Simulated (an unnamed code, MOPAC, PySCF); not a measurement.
Noncovalent pair: HF (SMILES F) (first 2 atoms) with HF (SMILES F); geometry from B3LYP-D3(BJ)/def2-TZVP, rigid monomers moved along the line of their centres of mass till F1···H4 is 2.52 Å.
(charge 0, multiplicity 1):
```xyz
4

F     -0.0019    -0.0457     0.2412
H     -0.5306    -0.7020    -0.1468
F     -0.1707    -0.4023     3.6556
H     -0.0255    -0.1805     2.7623
```

```
level                                  interaction energy (kcal/mol)  minus CCSD(T)/CBS(aug-cc-pVTZ, aug-cc-pVQZ)   cost
-------------------------------------  -----------------------------  -------------------------------------------  -----
AM1                                                            -1.98                                         0.72      -
PM3                                                            -1.21                                         1.48      -
HF/6-31G* (no counterpoise)                                    -3.73                                        -1.04      -
BP86/6-31G* (no counterpoise)                                  -4.05                                        -1.36      -
r2SCAN/def2-TZVPPD                                             -2.73                                        -0.04     ×1
r2SCAN-D3(BJ)/def2-TZVPPD                                      -2.79                                        -0.09     ×1
B3LYP/6-31G*                                                   -2.93                                        -0.24      -
B3LYP/6-31G* (no counterpoise)                                 -4.41                                        -1.72      -
PBE0-D3(BJ)/def2-TZVPPD                                        -2.78                                        -0.09     ×1
wB97M-V/def2-TZVPPD                                            -2.66                                         0.03     ×3
MP2/aug-cc-pVTZ                                                -2.62                                         0.08      -
MP2/aug-cc-pVQZ                                                -2.64                                         0.05      -
CCSD/aug-cc-pVDZ                                               -2.57                                         0.13      -
CCSD(T)/CBS(aug-cc-pVTZ, aug-cc-pVQZ)                          -2.69                                         0.00  ×100*
```

 The comparison column counts from a level with limits of its own.

The rows run from -4.41 (B3LYP/6-31G* (no counterpoise)) to -1.21 kcal/mol (PM3). From aug-cc-pVTZ to aug-cc-pVQZ MP2 changes by -0.02. The dispersion term adds -0.06 in r2SCAN-D3(BJ).

Interaction energies are E(AB) − E(A) − E(B) at the monomers' geometry in the complex; basis-set methods are counterpoise corrected. Rows marked so take none.

Frozen-core correlation. CBS(a, b) extrapolates the correlation energy as X⁻³ and adds the Hartree–Fock energy of set b. Rows in 6-31G* carry no dispersion term and start afresh at each structure (6-31G* with six Cartesian d functions). The state reached by AM1, PM3 isn't checked.

Run with the unnamed code with Gaussian orbitals; MOPAC for AM1, PM3 (differences of heats of formation); PySCF for 6-31G* rows, the dispersion terms.

Costs are rough ratios of core time to PBE/def2-TZVPPD (about 1.0 s over the structures, on one shared machine); a dash marks a level with no comparable run of its own. A star marks coupled-cluster runs past 200 virtual orbitals, where the program's memory plan changes under this machine's limit, so their costs aren't comparable with smaller runs.
